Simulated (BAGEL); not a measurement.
**H4MgOSi (SMILES [MgH][O][SiH3]): HF/def2-SVPD (density fitting with qzvpp-jkfit)**

What is the vertical electron affinity of H4MgOSi at HF/def2-SVPD (density fitting with qzvpp-jkfit)? 

Program for the calculation: BAGEL 1.2.2.

### 1 Starting point

H4MgOSi: 7 atoms, total charge 0, spin state singlet. SMILES: `[MgH][O][SiH3]`. The coordinates come from a PBE0-D4/def2-TZVP relaxation.

Bond lengths: Mg1–O2 1.795 Å, O2–Si3 1.611 Å, Mg1–H4 1.687 Å, Si3–H5 1.493 Å, Si3–H6 1.493 Å, Si3–H7 1.493 Å. Angles: Mg1–O2–Si3 179.9°, O2–Mg1–H4 180.0°, O2–Si3–H5 111.5°, O2–Si3–H6 111.5°, O2–Si3–H7 111.5°, H5–Si3–H6 107.4°, H5–Si3–H7 107.4°, H6–Si3–H7 107.4°.

### 2 The energy at HF/def2-SVPD (density fitting with qzvpp-jkfit)

The input, job.json:

```json
{ "bagel" : [

{
  "title" : "molecule",
  "basis" : "def2-svpd.json",
  "df_basis" : "qzvpp-jkfit",
  "angstrom" : true,
  "geometry" : [
    { "atom" : "Mg", "xyz" : [      -1.996200,      -0.730800,      -0.536500 ] },
    { "atom" : "O", "xyz" : [      -0.357000,      -0.142800,      -0.102800 ] },
    { "atom" : "Si", "xyz" : [       1.113900,       0.387400,       0.285700 ] },
    { "atom" : "H", "xyz" : [      -3.537300,      -1.283600,      -0.944300 ] },
    { "atom" : "H", "xyz" : [       1.836000,       0.918800,      -0.908200 ] },
    { "atom" : "H", "xyz" : [       1.049600,       1.486200,       1.294600 ] },
    { "atom" : "H", "xyz" : [       1.952200,      -0.703400,       0.865900 ] }
  ]
},

{
  "title" : "hf"
},

{
  "title" : "print",
  "file" : "orbitals.molden",
  "orbitals" : true
}

]}
```

The basis set def2-SVPD is read from a file made from the Basis Set Exchange's data (not shown).

The run is started by

```console
BAGEL_NUM_THREADS=1 BAGEL job.json > job.out
```

The log of the run:

```text
* using 1 threads per process

  ===============================================================
  ===============================================================

  *** Geometry ***

  { "atom" : "Mg", "xyz" : [     -3.772271,     -1.381012,     -1.013838 ] },
  { "atom" : "O", "xyz" : [     -0.674632,     -0.269853,     -0.194264 ] },
  { "atom" : "Si", "xyz" : [      2.104966,      0.732080,      0.539895 ] },
  { "atom" : "H", "xyz" : [     -6.684528,     -2.425652,     -1.784468 ] },
  { "atom" : "H", "xyz" : [      3.469537,      1.736280,     -1.716249 ] },
  { "atom" : "H", "xyz" : [      1.983457,      2.808511,      2.446439 ] },
  { "atom" : "H", "xyz" : [      3.689123,     -1.329233,      1.636314 ] },

  Number of auxiliary basis functions:      389

  Since a DF basis is specified, we compute 2- and 3-index integrals:
    o Being stored without compression. Storage requirement is 0.031 GB

  Number of basis functions:      100
  Number of electrons      :       38

    * METHOD: MOLECULE                             0.23

  *** RHF ***

  === Nuclear Repulsion ===
   122.9471312368

      * DIIS with orbital gradients will be used.

  === RHF iteration (def2-svpd.json) ===
      0       -565.33199692          0.02138857           0.09
      1       -565.43115420          0.02032395           0.08
      2       -565.58860557          0.00163487           0.09
      3       -565.59058885          0.00027429           0.08
      4       -565.59064152          0.00003477           0.08
      5       -565.59064281          0.00000791           0.08
      6       -565.59064288          0.00000226           0.08
      7       -565.59064289          0.00000071           0.08
      8       -565.59064289          0.00000018           0.08
      9       -565.59064289          0.00000006           0.07
     10       -565.59064289          0.00000002           0.08
     11       -565.59064289          0.00000000           0.08
    * SCF iteration converged.

    * Permanent dipole moment:
           (    0.473092,     0.170059,     0.125079) a.u.

    * METHOD: HF                                   1.18

    * METHOD: PRINT                                0.06

  ===============================================================
```

Run time: 2.2 s. Hardware: 1 thread of AMD EPYC 7R43 (Zen 3), shared host; peak memory 0.1 GiB.

### 3 The doublet anion, same level

The input, hf.json:

```json
{ "bagel" : [

{
  "title" : "molecule",
  "basis" : "def2-svpd.json",
  "df_basis" : "qzvpp-jkfit",
  "angstrom" : true,
  "geometry" : [
    { "atom" : "Mg", "xyz" : [      -1.996200,      -0.730800,      -0.536500 ] },
    { "atom" : "O", "xyz" : [      -0.357000,      -0.142800,      -0.102800 ] },
    { "atom" : "Si", "xyz" : [       1.113900,       0.387400,       0.285700 ] },
    { "atom" : "H", "xyz" : [      -3.537300,      -1.283600,      -0.944300 ] },
    { "atom" : "H", "xyz" : [       1.836000,       0.918800,      -0.908200 ] },
    { "atom" : "H", "xyz" : [       1.049600,       1.486200,       1.294600 ] },
    { "atom" : "H", "xyz" : [       1.952200,      -0.703400,       0.865900 ] }
  ]
},

{
  "title" : "uhf",
  "charge" : -1,
  "nopen" : 1
},

{
  "title" : "print",
  "file" : "orbitals.molden",
  "orbitals" : true
}

]}
```

The basis set def2-SVPD is read from a file made from the Basis Set Exchange's data (not shown).

The run is started by

```console
BAGEL_NUM_THREADS=1 BAGEL hf.json > hf.out
```

The log of the run:

```text
* using 1 threads per process

  ===============================================================
  ===============================================================

  *** Geometry ***

  { "atom" : "Mg", "xyz" : [     -3.772271,     -1.381012,     -1.013838 ] },
  { "atom" : "O", "xyz" : [     -0.674632,     -0.269853,     -0.194264 ] },
  { "atom" : "Si", "xyz" : [      2.104966,      0.732080,      0.539895 ] },
  { "atom" : "H", "xyz" : [     -6.684528,     -2.425652,     -1.784468 ] },
  { "atom" : "H", "xyz" : [      3.469537,      1.736280,     -1.716249 ] },
  { "atom" : "H", "xyz" : [      1.983457,      2.808511,      2.446439 ] },
  { "atom" : "H", "xyz" : [      3.689123,     -1.329233,      1.636314 ] },

  Number of auxiliary basis functions:      389

  Since a DF basis is specified, we compute 2- and 3-index integrals:
    o Being stored without compression. Storage requirement is 0.031 GB

  Number of basis functions:      100
  Number of electrons      :       38

    * METHOD: MOLECULE                             0.33

  *** Open-shell HF ***

  === Nuclear Repulsion ===
   122.9471312368

      * DIIS with orbital gradients will be used.

  === UHF iteration (def2-svpd.json) ===
      0       -565.22868159          0.04463458           0.22
      1       -565.30235647          0.05095514           0.20
      2       -565.39865694          0.03471147           0.19
      3       -565.55374216          0.00299669           0.20
      4       -565.55666067          0.00050004           0.18
      5       -565.55719851          0.00020044           0.20
      6       -565.55740541          0.00009930           0.19
      7       -565.55748703          0.00004550           0.23
      8       -565.55750949          0.00002115           0.24
      9       -565.55751681          0.00000917           0.22
     10       -565.55751726          0.00000695           0.17
     11       -565.55751799          0.00000420           0.16
     12       -565.55751817          0.00000132           0.20
     13       -565.55751818          0.00000070           0.21
     14       -565.55751818          0.00000054           0.24
     15       -565.55751818          0.00000052           0.23
     16       -565.55751818          0.00000054           0.22
     17       -565.55751818          0.00000048           0.22
     18       -565.55751818          0.00000039           0.20
     19       -565.55751818          0.00000029           0.18
     20       -565.55751818          0.00000017           0.19
     21       -565.55751818          0.00000009           0.18
     22       -565.55751818          0.00000005           0.19
     23       -565.55751818          0.00000002           0.18
     24       -565.55751818          0.00000001           0.18
    * SCF iteration converged.

    * S^2 (UHF) is 0.7548

    * Permanent dipole moment:
           (   -1.778548,    -0.639608,    -0.471025) a.u.

    * METHOD: UHF                                  5.32

    * METHOD: PRINT                                0.06

  ===============================================================
```

Run time: 6.6 s. Hardware: 1 thread of AMD EPYC 7R43 (Zen 3), shared host; peak memory 0.11 GiB.

### 4 Results

At HF/def2-SVPD (density fitting with qzvpp-jkfit):

| quantity | value |
| --- | --- |
| singlet H4MgOSi: total energy | -565.59064 Eh |
| singlet H4MgOSi: dipole moment | 1.32 D |
| singlet H4MgOSi: HOMO energy | -11.11 eV |
| singlet H4MgOSi: LUMO energy | 0.95 eV |
| singlet H4MgOSi: HOMO–LUMO gap | 12.06 eV |
| doublet anion: total energy | -565.55752 Eh |
| doublet anion: ⟨S²⟩ | 0.755 |
| vertical electron affinity (to the doublet anion) | -0.901 eV |

In words: The anion lies 0.90 eV (20.8 kcal/mol) above the neutral: the electron isn't bound at this level, and such a value depends on the basis. Hartree–Fock misses the correlation that binds many anions.
